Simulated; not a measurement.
Consider vertical energies of changing the electron count of C3H4OS, SMILES C=C(S)C=O (the DFT code, driven from Python).

`c3h4os_ip.py`
```python
"""Removing and adding an electron on C3H4OS at fixed geometry."""

import dft as az

BASIS = "def2-SVPD"
XC = "r2scan"
DISPERSION = "d3bj"


def energy_of(molecule, charge=0, unpaired=0):
    calc = (
        molecule.calculation()
        .basis(gaussian=BASIS)
        .functional(XC, dispersion=DISPERSION)
    )
    if charge:
        calc = calc.charge(charge)
    if unpaired:
        calc = calc.spin("collinear", total=unpaired)
    return calc.run(threads=1, backend="cpu").report["free_energy_ev"]

GEOMETRY = """
C     0.27140    0.89880    1.06750
C     0.21910   -0.05140    0.15620
S     1.42750   -1.25140    0.12000
C    -0.79260   -0.11960   -0.86060
O    -1.78990    0.66450   -0.94660
H     0.99830    1.05250    1.80770
H    -0.53370    1.69930    1.06600
H     1.08310   -1.98160   -0.90680
H    -0.79470   -0.95740   -1.52050
"""


def main() -> None:
    c3h4os = az.Crystal.molecule()
    for line in GEOMETRY.strip().splitlines():
        symbol, *xyz = line.split()
        c3h4os = c3h4os.atom(symbol, [float(v) for v in xyz])

    # total-energy differences at one geometry
    parent = energy_of(c3h4os, 0, 0)
    cation = energy_of(c3h4os, 1, 1)
    print(f"E(N)   = {parent:.5f} eV")
    print(f"E(N-1) = {cation:.5f} eV  (1 unpaired)")
    print(f"vertical ionisation energy {cation - parent:.3f} eV")
    anion = energy_of(c3h4os, -1, 1)
    print(f"E(N+1) = {anion:.5f} eV  (1 unpaired)")
    print(f"vertical electron affinity {parent - anion:.3f} eV" + ("" if anion < parent else " (unbound in this basis)"))
    print(f"fundamental gap IP - EA = {cation + anion - 2 * parent:.3f} eV")


if __name__ == "__main__":
    main()
```

What does it cost to change the electron count at this fixed geometry?

At this unrelaxed geometry removing an electron costs 9.11 eV and adding one releases 0.75 eV.

What the script printed:

```console
$ python c3h4os_ip.py
DeckWarning: the engine holds no damping parameters fitted to this dispersion correction and functional, so the run takes those fitted to r2scan beside the three-body term, which d3bj leaves out (hamiltonian.dispersion, under Limitations)
E(N)   = -16046.50985 eV
E(N-1) = -16037.40009 eV  (1 unpaired)
vertical ionisation energy 9.110 eV
E(N+1) = -16047.25950 eV  (1 unpaired)
vertical electron affinity 0.750 eV
fundamental gap IP - EA = 8.360 eV
```
(Warnings from the package without file and line.)

Reading the output:
- Total energies depend on the basis set; only differences at equal settings carry meaning.
- The geometry is a force-field or estimated start, not a minimum of this method, and the basis set is short of its limit. All parts are taken at fixed geometry, without zero-point energy. At an unrelaxed start these energies can be a whole eV from those at the minimum, and a small affinity can change sign.
- A dispersion term here runs with damping parameters fitted for another variant or functional.
- Timing: 95 s on 1 thread of Arm Neoverse V1 (shared host), peak memory 0.43 GiB.
